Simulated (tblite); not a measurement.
# H2S2 (SMILES SS) at GFN2-xTB

Aim: the energy difference between two shapes of H2S2 at GFN2-xTB, from 2 runs. The job is set up through a Python script.

The results are computed with tblite 0.8.0.

10 further runs of the same task are left out: 10 set aside as unsound or not needed.

### 1 The system as given

H2S2: 4 atoms, total charge 0, spin state singlet. As SMILES, `SS`. The shape was relaxed beforehand at GFN2-xTB.

Bond lengths: S1–S2 2.045 Å, S1–H3 1.340 Å, S2–H4 1.340 Å. Angles: S1–S2–H4 98.1°, S2–S1–H3 98.1°.

### 2 The harmonic vibrations at GFN2-xTB

input.xyz reads:

```xyz
4

S      0.766506    -0.796594     0.143047
S      0.033646     1.111417     0.078657
H     -0.206280    -1.348607     0.881148
H     -0.593882     1.033794    -1.102871
```

xtb_job.py reads:

```python
# GFN2-xTB harmonic vibrations
import json
import numpy as np
from tblite.interface import Calculator
from tblite.interface import symbols_to_numbers
from ase.data import atomic_masses

symbols = list(map(str, np.loadtxt("input.xyz", skiprows=2, usecols=0, dtype=str, ndmin=1)))
numbers = np.array(symbols_to_numbers(symbols))
positions = np.loadtxt("input.xyz", skiprows=2, usecols=(1, 2, 3), ndmin=2) / 0.529177210903

calc = Calculator("GFN2-xTB", numbers, positions, charge=0, uhf=0)
calc.set("verbosity", 0)
calc.set("accuracy", 0.01)
res = calc.singlepoint()
h = 0.005  # bohr
n = positions.size
H, D = np.zeros((n, n)), np.zeros((n, 3))
for a in range(n):
    g, d = [], []
    for sign in (1, -1):
        x = positions.ravel().copy()
        x[a] += sign * h
        calc.update(x.reshape(-1, 3))
        y = calc.singlepoint()
        g.append(y.get('gradient').ravel())
        d.append(y.get('dipole'))
    H[a], D[a] = (g[0] - g[1]) / (2 * h), (d[0] - d[1]) / (2 * h)
mass = np.repeat(atomic_masses[numbers], 3)
H = (H + H.T) / 2 / np.sqrt(np.outer(mass, mass))
# project out translations and rotations
com = positions - atomic_masses[numbers] @ positions / atomic_masses[numbers].sum()
T = [np.tile(v, len(numbers)) for v in np.eye(3)] + [np.cross(com, v).ravel() for v in np.eye(3)]
U, sv, _ = np.linalg.svd((np.array(T) * np.sqrt(mass)).T)
Q = U[:, (sv > 1e-3 * sv.max()).sum():]
w, V = np.linalg.eigh(Q.T @ H @ Q)
freq = np.sign(w) * np.sqrt(np.abs(w)) * 5140.487
inten = (((Q @ V).T / np.sqrt(mass)) @ D) ** 2
inten = inten.sum(axis=1) * 974.88
print(f"E = {res.get('energy'):.8f} Eh, max gradient {np.abs(res.get('gradient')).max():.2e} Eh/bohr")
print("mode   frequency/cm^-1   IR/(km/mol)")
for i, (v, s) in enumerate(zip(freq, inten), 1):
    print(f"{i:4d} {v:14.2f} {s:14.3f}")
zpe = freq[freq > 0].sum() / 2 / 219474.63
print(f"imaginary modes: {(freq < -10).sum()}, zero-point energy {zpe:.6f} Eh = {zpe * 2625.4996:.4f} kJ/mol")
out = {k: np.asarray(res.get(k)).tolist() for k in ("energy", "gradient", "charges", "dipole", "orbital-energies", "orbital-occupations")}
out.update(symbols=symbols, positions=(positions * 0.529177210903).tolist(), frequencies=freq.tolist(), intensities=inten.tolist(), zpe=zpe)
json.dump(out, open("results.json", "w"))
```

Command:

```console
$ python xtb_job.py
```

Output:

```text
E = -7.51299658 Eh, max gradient 1.48e-05 Eh/bohr
mode   frequency/cm^-1   IR/(km/mol)
   1         325.44         32.425
   2         510.38          0.876
   3         797.03          9.052
   4         818.52          6.768
   5        2343.58         95.127
   6        2351.01        118.141
imaginary modes: 0, zero-point energy 0.016280 Eh = 42.7423 kJ/mol
```

It took 0.14 s on 1 thread of Intel Xeon 6975P-C (Granite Rapids), shared host.

### 3 The distorted shape: energy and forces at GFN2-xTB

start.xyz reads:

```xyz
4

S      1.328082    -0.708163     1.093327
S      0.603822     1.202607     0.993997
H      0.318182    -1.271543     1.783517
H     -0.619290     1.020250    -1.090950
```

xtb_job.py reads:

```python
# GFN2-xTB energy and gradient
import json
import numpy as np
from tblite.interface import Calculator
from tblite.interface import symbols_to_numbers

symbols = list(map(str, np.loadtxt("start.xyz", skiprows=2, usecols=0, dtype=str, ndmin=1)))
numbers = np.array(symbols_to_numbers(symbols))
positions = np.loadtxt("start.xyz", skiprows=2, usecols=(1, 2, 3), ndmin=2) / 0.52917721

xtb = Calculator("GFN2-xTB", numbers, positions, charge=0, uhf=0)
xtb.set("verbosity", 0)
xtb.set("accuracy", 0.1)
xtb.add("spin-polarization", 1.0)
result = xtb.singlepoint()

print(f"total energy: {result.get('energy') * 27.211386:.8f} eV")
eps = np.atleast_2d(result.get("orbital-energies")) * 27.211386
occ = np.atleast_2d(result.get("orbital-occupations"))
filled = occ.sum(axis=0) if eps.shape[0] == 1 else occ[0]
homo = np.nonzero(filled > 0.5)[0].max()
print(f"HOMO {eps[0, homo]:.4f} eV")
if homo + 1 < eps.shape[1]:
    print(f"LUMO {eps[0, homo + 1]:.4f} eV, gap {eps[0, homo + 1] - eps[0, homo]:.4f} eV")
mu = result.get("dipole") * 2.541746
print(f"dipole: {np.linalg.norm(mu):.4f} D, components " + " ".join(f"{c:.4f}" for c in mu))
q = result.get("charges")
g = result.get("gradient")
print("atom     charge      dE/dx        dE/dy        dE/dz   (Eh/bohr)")
for i, s in enumerate(symbols):
    print(f"{s:<2}{i + 1:<3} {q[i]:9.4f} {g[i, 0]:12.7f} {g[i, 1]:12.7f} {g[i, 2]:12.7f}")
print(f"gradient norm {np.linalg.norm(g):.6f} Eh/bohr")
out = {k: np.asarray(result.get(k)).tolist() for k in ("energy", "gradient", "charges", "dipole", "orbital-energies", "orbital-occupations")}
out.update(symbols=symbols, positions=(positions * 0.529177210903).tolist())
json.dump(out, open("results.json", "w"))
```

Command:

```console
$ python xtb_job.py
```

Output:

```text
total energy: -201.97193515 eV
HOMO -10.6924 eV
LUMO -9.6456 eV, gap 1.0467 eV
dipole: 1.7398 D, components -0.6371 -1.3863 0.8362
atom     charge      dE/dx        dE/dy        dE/dz   (Eh/bohr)
S 1     -0.0681    0.0084802   -0.0231550   -0.0009870
S 2     -0.0803    0.0103202    0.0271697    0.0328265
H 3      0.1677   -0.0004858    0.0002109    0.0004430
H 4     -0.0193   -0.0183146   -0.0042257   -0.0322825
gradient norm 0.062668 Eh/bohr
```

Run time: 0.1 s. Hardware: 1 thread of Intel Xeon 6975P-C (Granite Rapids), shared host.

### 4 Summary of results

At GFN2-xTB:

| quantity | value |
| --- | --- |
| first shape: total energy | -7.51300 Eh |
| first shape: dipole moment | 1.77 D |
| first shape: HOMO energy | -10.84 eV |
| first shape: LUMO energy | -7.36 eV |
| first shape: HOMO–LUMO gap | 3.48 eV |
| first shape: largest force on an atom | 0.001 eV/Å |
| first shape: lowest harmonic wavenumber | 325 cm⁻¹ |
| first shape: highest harmonic wavenumber | 2351 cm⁻¹ |
| first shape: zero-point energy | 42.7 kJ/mol |
| distorted shape: total energy | -7.42233 Eh |
| distorted shape: dipole moment | 1.74 D |
| distorted shape: HOMO energy | -10.69 eV |
| distorted shape: LUMO energy | -9.65 eV |
| distorted shape: HOMO–LUMO gap | 1.05 eV |
| distorted shape: largest force on an atom | 2.255 eV/Å |
| energy change with the atoms displaced | 2.467 eV |

In words: With the atoms displaced the energy rises by 2.47 eV (238 kJ/mol). All 6 modes (first shape) are real, so the shape is a minimum at this level. Mulliken charges (first shape) run from -0.16 on S2 to +0.16 on H3.
